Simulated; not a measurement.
Born–Oppenheimer molecular dynamics of CH₆FN₂P (11 atoms, charge 0, multiplicity 1). It starts from a relaxed structure.

The calculation used RKS PBE-D4/6-31G.

```yaml
ensemble: NVT, Langevin thermostat
time_step: 0.5 fs
steps_asked: 250
set_temperature: 1000 K
friction: 0.01 /fs
seed: 422264
```

Frames 10 fs apart, positions in Å.

Velocities at 0 fs (Å/ps):

```
N -1.95 14.66 2.44
P -1.49 -9.05 -0.50
N 2.43 10.70 -6.74
C -8.16 0.12 13.39
F 8.31 -1.79 -11.45
H 19.94 -21.11 -4.34
H 2.52 16.23 9.74
H -26.96 -39.80 4.47
H 9.59 16.16 41.34
H -9.55 -23.43 32.59
H -15.87 10.12 47.81
```

```xyz
11
Properties=species:S:1:pos:R:3 time_fs=0 energy_less_start_eV=0.000 T=909
N -1.080 1.338 0.941
P -0.878 -0.394 1.249
N 0.661 -0.879 0.376
C 0.808 -0.682 -1.008
F 0.836 0.768 -1.406
H -0.923 1.968 1.723
H -0.880 1.718 0.015
H -1.685 -0.866 0.123
H 1.507 -0.831 0.945
H -0.055 -1.093 -1.557
H 1.755 -1.103 -1.382
11
Properties=species:S:1:pos:R:3 time_fs=10 energy_less_start_eV=0.686 T=503
N -1.110 1.417 0.987
P -0.905 -0.487 1.236
N 0.666 -0.776 0.384
C 0.770 -0.713 -0.943
F 0.909 0.754 -1.517
H -0.778 1.935 1.792
H -0.858 1.777 0.074
H -1.800 -1.079 0.311
H 1.487 -0.793 0.998
H -0.105 -1.125 -1.464
H 1.791 -1.088 -1.189
11
Properties=species:S:1:pos:R:3 time_fs=20 energy_less_start_eV=0.708 T=623
N -1.136 1.368 1.021
P -0.929 -0.504 1.294
N 0.612 -0.704 0.474
C 0.827 -0.690 -1.024
F 0.966 0.732 -1.618
H -0.676 1.873 1.812
H -0.703 1.600 0.117
H -1.753 -1.010 0.097
H 1.507 -0.744 0.979
H -0.054 -1.018 -1.571
H 1.746 -1.256 -1.399
11
Properties=species:S:1:pos:R:3 time_fs=30 energy_less_start_eV=0.956 T=544
N -1.164 1.246 1.072
P -0.972 -0.462 1.379
N 0.647 -0.713 0.338
C 0.811 -0.599 -1.048
F 1.018 0.702 -1.694
H -0.758 1.866 1.755
H -0.704 1.416 0.185
H -1.565 -0.665 0.059
H 1.368 -0.652 1.066
H -0.120 -1.044 -1.467
H 1.757 -1.208 -1.314
11
Properties=species:S:1:pos:R:3 time_fs=40 energy_less_start_eV=1.029 T=686
N -1.201 1.250 1.147
P -0.979 -0.452 1.430
N 0.657 -0.692 0.355
C 0.799 -0.573 -1.029
F 1.070 0.746 -1.752
H -0.884 1.787 1.884
H -1.108 1.642 0.234
H -1.996 -0.852 0.390
H 1.641 -0.814 0.723
H 0.024 -1.028 -1.690
H 1.810 -1.028 -1.374
11
Properties=species:S:1:pos:R:3 time_fs=50 energy_less_start_eV=1.218 T=717
N -1.253 1.310 1.272
P -0.906 -0.442 1.466
N 0.626 -0.641 0.390
C 0.834 -0.618 -1.046
F 1.068 0.805 -1.785
H -0.960 1.924 1.965
H -1.584 1.805 0.433
H -1.936 -1.278 0.760
H 1.412 -0.865 1.132
H -0.004 -1.008 -1.623
H 1.885 -1.128 -1.220
11
Properties=species:S:1:pos:R:3 time_fs=60 energy_less_start_eV=1.023 T=866
N -1.292 1.323 1.364
P -0.816 -0.419 1.520
N 0.554 -0.596 0.330
C 0.893 -0.612 -0.991
F 1.028 0.787 -1.736
H -1.036 1.828 2.179
H -1.780 1.748 0.581
H -1.780 -0.965 0.714
H 1.442 -0.651 1.027
H 0.038 -1.024 -1.501
H 1.831 -1.194 -1.280
11
Properties=species:S:1:pos:R:3 time_fs=70 energy_less_start_eV=1.019 T=752
N -1.310 1.294 1.494
P -0.753 -0.367 1.550
N 0.574 -0.551 0.351
C 0.847 -0.560 -1.055
F 0.986 0.720 -1.621
H -1.140 2.062 2.174
H -1.720 1.734 0.660
H -1.869 -0.682 0.476
H 1.555 -0.239 0.730
H 0.236 -1.138 -1.755
H 1.867 -1.012 -1.102
11
Properties=species:S:1:pos:R:3 time_fs=80 energy_less_start_eV=1.052 T=847
N -1.352 1.366 1.634
P -0.700 -0.308 1.559
N 0.681 -0.515 0.407
C 0.811 -0.616 -1.056
F 0.977 0.706 -1.556
H -0.966 2.022 2.365
H -1.742 1.669 0.740
H -1.659 -0.791 0.494
H 1.427 0.046 0.990
H 0.039 -1.246 -1.523
H 1.769 -1.038 -1.154
11
Properties=species:S:1:pos:R:3 time_fs=90 energy_less_start_eV=1.119 T=640
N -1.369 1.401 1.722
P -0.677 -0.252 1.577
N 0.828 -0.523 0.443
C 0.843 -0.677 -0.926
F 0.913 0.740 -1.584
H -0.968 1.988 2.542
H -1.745 2.095 1.093
H -1.667 -0.748 0.774
H 1.713 -0.021 0.721
H -0.183 -0.951 -1.195
H 1.528 -1.221 -1.481
11
Properties=species:S:1:pos:R:3 time_fs=100 energy_less_start_eV=1.008 T=766
N -1.378 1.433 1.838
P -0.632 -0.195 1.612
N 0.976 -0.533 0.491
C 0.735 -0.594 -0.921
F 0.859 0.723 -1.591
H -0.929 1.780 2.762
H -1.787 1.968 1.118
H -1.620 -0.856 0.586
H 1.855 -0.222 0.926
H -0.309 -0.998 -1.107
H 1.490 -1.219 -1.425
11
Properties=species:S:1:pos:R:3 time_fs=110 energy_less_start_eV=1.162 T=763
N -1.380 1.384 1.935
P -0.568 -0.173 1.643
N 0.940 -0.571 0.574
C 0.692 -0.521 -0.888
F 0.782 0.720 -1.599
H -1.302 2.052 2.791
H -1.690 1.996 1.232
H -1.273 -0.468 0.346
H 1.929 -0.458 0.850
H -0.330 -0.990 -1.153
H 1.512 -1.223 -1.312
```

Of the whole run (125 fs, mean temperature of the second half 760 K): The mean temperature of the second half is 24 % below the set value. A run of 0.12 ps of so small a system gives no equilibrium averages. Limits of this set-up: no polarisation functions.

Time of the run: 16 min on 1 thread of Arm Neoverse N1 (shared host), peak memory 0.1 GiB.
